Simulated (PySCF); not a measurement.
# CH4Si (SMILES [CH][SiH3]): RPA/STO-6G

What is the energy change on altering one bond length of CH4Si at RPA/STO-6G? Input form: a Python script.

The calculation is run with PySCF 2.14.0.

## (1) Starting point

CH4Si has 6 atoms, charge 0, and is taken as a triplet. As SMILES, `[CH][SiH3]`. The shape comes from GFN2-xTB, which is rough for such elements, and wasn't checked as a minimum.

Bond lengths: C1–Si2 1.808 Å, C1–H3 1.070 Å, Si2–H4 1.473 Å, Si2–H5 1.473 Å, Si2–H6 1.464 Å. Angles: C1–Si2–H4 110.4°, C1–Si2–H5 110.4°, C1–Si2–H6 109.0°, Si2–C1–H3 147.9°, H4–Si2–H5 108.7°, H4–Si2–H6 109.2°, H5–Si2–H6 109.2°.

## (2) The energy at RPA/STO-6G

Input file job.py:

```python
# [CH][SiH3]
from pyscf import gto
from pyscf.gw.urpa import URPA

mol = gto.M(
    atom='''
C      1.261033    -1.610368     1.388193
Si    -0.489250     0.764016    -0.337486
H      2.150300    -3.426999     1.381352
H     -2.917964    -0.270609    -1.218155
H      0.966500     1.626998    -2.546444
H     -0.970601     2.916962     1.332578
''',
    verbose=3,
    charge=0,
    unit='bohr',
    spin=2,
    basis='sto-6g',
    max_memory=1860,
)

mf = mol.UHF()
mf.conv_tol = 1e-10
mf.kernel()
if not mf.converged:
    mf = mf.newton().run(mf.mo_coeff, mf.mo_occ)

rpa = URPA(mf, frozen=6)
rpa.kernel()
e_exx = mf.e_tot
etot = e_exx + rpa.e_corr
print(f'total energy: {etot:.8f} hartree')
```

Started as:

```sh
$ OMP_NUM_THREADS=1 python job.py
```

The program printed:

```text
WARN: HOMO -0.0309100075107329 >= LUMO -0.0587409446125886

converged SCF energy = -327.901593428528  <S^2> = 2.0317903  2S+1 = 3.0211192

WARN: Even tempered Gaussians are generated as DF auxbasis for  Si C H

E(URPA) = -327.995264088689  E_corr = -0.092807947404883  E_hf = -327.902456141284
total energy: -327.99440138 hartree
```

It took 1.1 s on 1 thread of Arm Neoverse V1, shared host; peak memory 0.12 GiB.

## (3) The distorted shape

Input file run.py:

```python
from pyscf import gto
from pyscf.gw.urpa import URPA

mol = gto.Mole()
mol.atom = [
    ('C', (0.794669, -1.421809, 0.292724)),
    ('Si', (-0.131541, -0.165339, -0.620466)),
    ('H', (1.265249, -2.383129, 0.289104)),
    ('H', (-1.416761, -0.712839, -1.086496)),
    ('H', (0.638809, 0.291331, -1.789396)),
    ('H', (-0.513620, 1.543590, 0.705170)),
]
mol.spin = 2
mol.verbose = 3
mol.basis = 'sto-6g'
mol.max_memory = 1860
mol.charge = 0
mol.build()

myscf = mol.UHF()
myscf.conv_tol = 1e-10
myscf.kernel()
if not myscf.converged:
    myscf = myscf.newton().run(myscf.mo_coeff, myscf.mo_occ)

rpa = URPA(myscf, frozen=6)
rpa.kernel()
e_exx = myscf.e_tot
e_tot = e_exx + rpa.e_corr
print(f'total energy: {e_tot:.8f} hartree')
```

Started as:

```sh
$ OMP_NUM_THREADS=1 python run.py
```

The program printed:

```text
WARN: HOMO -0.0308296775471334 >= LUMO -0.0636129030335665

converged SCF energy = -327.755870065027  <S^2> = 2.0372914  2S+1 = 3.0247588

WARN: Even tempered Gaussians are generated as DF auxbasis for  C H Si

E(URPA) = -327.871152838753  E_corr = -0.114540076285846  E_hf = -327.756612762467
total energy: -327.87041014 hartree
```

It took 1.1 s on 1 thread of Arm Neoverse V1, shared host; peak memory 0.12 GiB.

## (4) Summary of results

At RPA/STO-6G, 6 core orbitals frozen:

```
                                                                   quantity          value
                                                  first shape: total energy  -327.99440 Eh
                          first shape: dipole moment (Hartree–Fock density)         0.19 D
    first shape: HOMO energy (Hartree–Fock orbitals) (highest over α and β)       -8.98 eV
     first shape: LUMO energy (Hartree–Fock orbitals) (lowest over α and β)        9.13 eV
                              first shape: RPA correlation energy (valence)      -92.8 mEh
                                                          first shape: ⟨S²⟩          2.032
                                              distorted shape: total energy  -327.87041 Eh
                      distorted shape: dipole moment (Hartree–Fock density)         0.88 D
distorted shape: HOMO energy (Hartree–Fock orbitals) (highest over α and β)       -7.43 eV
 distorted shape: LUMO energy (Hartree–Fock orbitals) (lowest over α and β)        5.93 eV
                          distorted shape: RPA correlation energy (valence)     -114.5 mEh
                                                      distorted shape: ⟨S²⟩          2.037
         energy change with the Si2–H6 bond stretched from 1.464 to 2.196 Å       3.374 eV
```

What this shows: With the Si2–H6 bond stretched from 1.464 to 2.196 Å the energy rises by 3.37 eV (326 kJ/mol). The first shape isn't relaxed at this level, so the change isn't measured from a minimum.
